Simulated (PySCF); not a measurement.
Stationary points of C(OH)₃

Level of theory: PBE0/[C def2-TZVP, O def2-TZVP, H def2-TZVP], no relativity, density fitting, PySCF.

Relaxations began from a few typed shapes; open shells are unrestricted. The search is not exhaustive: other isomers or separated fragments can lie lower, and high-lying points may rest on an excited occupation.

| spin | group | bonds | angles | imaginary modes (cm⁻¹) | ΔE (kJ/mol) | ΔE with ZPE (kJ/mol) |
| --- | --- | --- | --- | --- | --- | --- |
| doublet | C3 | C–O 1.362 Å (×3), O–H 0.962 Å (×3) | C–O–H 107.8° (×3), O–C–O 112.0° (×3) | none | 0.0 | 0.0 |
| doublet | C3h | C–O 1.362 Å (×3), O–H 0.961 Å (×3) | C–O–H 107.7° (×3), O–C–O 120.0° (×3) | 1110i, 445i, 416i, 416i | 93.9 | – |

The lowest minimum found is the doublet C3: C–O 1.362 Å (×3), O–H 0.962 Å (×3); C–O–H 107.8° (×3), O–C–O 112.0° (×3).

Timing: of two timed runs behind this (inputs of 7 atoms), the shorter took 95 s of wall time and the longer 1.7 min, on 4 threads of Arm Neoverse V1. The hosts were shared, so the times are rough.
